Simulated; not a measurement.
Breaking the C1–N2 bond in CH5N (SMILES CN) (multiplicity 1 held, fragments rigid). Energies count from the point at 1.462 Å.
Geometry at that point (charge 0, multiplicity 1):
```xyz
7

C     -0.7001     0.0675     0.0714
N      0.7368    -0.0489    -0.1749
H     -1.2330    -0.6314    -0.5754
H     -1.0303     1.0721    -0.1979
H     -1.0141    -0.1246     1.1067
H      1.0662    -0.9784     0.0564
H      1.2540     0.5997     0.4061
```

Restricted levels (R-, RO-) in cc, def2 and unpolarised 6-31G sets keep to the state of the molecule at rest. U- levels take the lowest unrestricted solution at each point, which mixes spins at long bonds. Active spaces are followed from a long bond inwards. Curves can end on different states.

Cores are frozen in the correlated methods.

Codes used: unnamed code (Gaussian orbitals). Values without a source in brackets are computed.

Energies in kcal/mol.

| R (Å) | R-MP2/cc-pVDZ | U-CCSD/cc-pVDZ | R-CCSDT/cc-pVDZ | FIC-MRCISD on CASSCF(2,2)/cc-pVDZ | FIC-MRCISD+Q on CASSCF(2,2)/cc-pVDZ |
|---|---|---|---|---|---|
| 1.170 | 61.7 | 62.6 | 63.0 | 62.7 | 63.0 |
| 1.316 | 11.4 | 11.8 | 12.0 | 11.8 | 12.0 |
| 1.462 | 0.0 | 0.0 | 0.0 | 0.0 | 0.0 |
| 1.609 | 6.8 | 6.4 | 6.0 | 6.2 | 6.1 |
| 1.755 | 21.2 | 20.4 | 19.5 | 19.7 | 19.5 |
| 1.974 | 46.5 | 45.1 | 42.7 | 42.8 | 42.6 |
| 2.194 | 70.1 | 68.4 | 63.0 | 62.6 | 62.6 |
| 2.559 | 99.7 | 88.5 | 84.1 | 82.5 | 82.9 |
| 2.925 | 116.2 | 92.1 | 92.2 | 89.6 | 90.4 |
| 3.364 | 121.3 | 92.8 | 94.9 | 92.0 | 93.0 |
| 3.949 | 109.9 | 93.1 | 95.6 | 92.8 | 93.8 |
| 4.680 | 81.3 | 93.2 | 95.6 | 93.0 | 94.0 |

Doubts at one or more of the structures used: a restricted determinant that unrestricted orbitals would lower (R-MP2/cc-pVDZ, R-CCSDT/cc-pVDZ); a spin-contaminated determinant (U-CCSD/cc-pVDZ); T1 above 0.05 (U-CCSD/cc-pVDZ, R-CCSDT/cc-pVDZ); the program's own flag: other amplitudes (U-CCSD/cc-pVDZ); other coupled-cluster roots lie near (R-CCSDT/cc-pVDZ).

The program is an electronic-structure code.
